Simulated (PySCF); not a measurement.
Stepwise substitution at one centre (C NH2-H). All species are isolated molecules in the gas phase. One relaxed conformer stands for each flexible species; it need not be the lowest. Strings in code marks are SMILES.

The vertical ionisation energy (Delta-SCF) from two functionals at the same geometries (r2SCAN-D4/def2-TZVP), both in PySCF: PBE-D3(BJ)/def2-TZVP and r2SCAN-D4/def2-TZVP. Delta-SCF ions had no search for a lower state. 

```json
[
 {"species": "2 of 4 NH2 replaced by H (`NCN`)", "PBE-D3(BJ)/def2-TZVP (eV)": "8.78", "r2SCAN-D4/def2-TZVP (eV)": "8.94"},
 {"species": "3 of 4 NH2 replaced by H (`CN`)", "PBE-D3(BJ)/def2-TZVP (eV)": "9.50", "r2SCAN-D4/def2-TZVP (eV)": "9.45"},
 {"species": "4 of 4 NH2 replaced by H (`C`)", "PBE-D3(BJ)/def2-TZVP (eV)": "13.95", "r2SCAN-D4/def2-TZVP (eV)": "14.13"}
]
```

Over these rows, drawn at random from the members with no instability flagged (it was tested for open shells, ions and some series alone), PBE minus r2SCAN-D4: mean -0.10 eV, from -0.18 eV to +0.05 eV.
